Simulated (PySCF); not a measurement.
A series of substituents X on one scaffold: NC-X. All species are isolated molecules in the gas phase. Strings in code marks are SMILES. All members: neutral, multiplicity 1. Level: B3LYP-D3(BJ)/def2-TZVP (PySCF), beside PBE-D3(BJ)/def2-TZVP // B3LYP-D3(BJ)/def2-TZVP (PySCF) at the same geometries. B3LYP has the VWN-RPA correlation part, as in Gaussian.  Orbital energies are measured against the vacuum level.

```
species         HOMO, PBE (eV)  HOMO, B3LYP-D3(BJ) (eV)
--------------  --------------  -----------------------
`C#N`                    -9.04                   -10.17
`[C-]#[N+]C#N`           -8.79                   -10.12
`N#CO[SiH3]`             -7.36                    -8.53
`COC#N`                  -7.10                 withheld
`CSC#N`                  -6.46                    -7.44
`N#CC=S`                 -6.37                    -7.43
```

Question: Fit y = a + b·x, y being the HOMO at the first level, to the 5 complete rows by least squares, with x = the PBE value in eV. Give a, b and the rms residual, and predict the withheld value.

Answer: Means of the 5 rows: x̄ = -7.604, ȳ = -8.738 eV. Σ(x − x̄)² = 6.3597 and Σ(x − x̄)(y − ȳ) = 6.8451, so b = 1.076 and a = ȳ − b·x̄ = -0.556 eV. The rms residual is 0.080 eV. At x = -7.1 the line gives -8.20 eV. The run for `COC#N` gave -8.30 eV, so the line is off by 0.10 eV, within twice the rms residual.

Codes: PySCF.
